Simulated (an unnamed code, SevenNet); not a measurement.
## How the equilibrium volume per atom of 1T (CdI2-type) TiS₂ moves with the method

No measured value is listed here.

| level (code) | value (Å³/atom) |
|---|---|
| SevenNet-l3i5 | 21.89 |
| LDA (unnamed code) | 17.27 |
| PBE (unnamed code) | 22.20 |
| PBEsol (unnamed code) | 18.28 |
| RPBE (unnamed code) | [?] |
| PBE-D3(BJ) (unnamed code) | 18.01 |
| PBE-D4 (unnamed code) | [?] |
| rVV10 (unnamed code) | 19.54 |
| HSE06 (unnamed code) | [?] |

**Question.** What belongs in the gaps?

**Answer.** 
- RPBE (unnamed code), value (Å³/atom): 26.67
- PBE-D4 (unnamed code), value (Å³/atom): 18.55
- HSE06 (unnamed code), value (Å³/atom): 21.76

SevenNet-l3i5: it was trained on PBE data without a dispersion term, and its cell lies close to PBE's. LDA: LDA has no dispersion term either, though it tends to give short spacings of layers, chains or molecules. PBE, RPBE, HSE06: for a layered or molecular solid the relaxed cell lies over 5 % above the published volume, where the minimum can be shallow. PBE, PBEsol, RPBE, HSE06: the cell comes from a level without a dispersion term, which matters for the spacing of layers, chains or molecules. Cutoffs and k meshes differ between the levels. The unnamed code's density-functional and Hartree–Fock values are scalar-relativistic unless marked +SOC, with PAW data made under PBE.

Machine-learned potentials (SevenNet-l3i5) are trained on DFT data: a solid inside that data is no test of them.
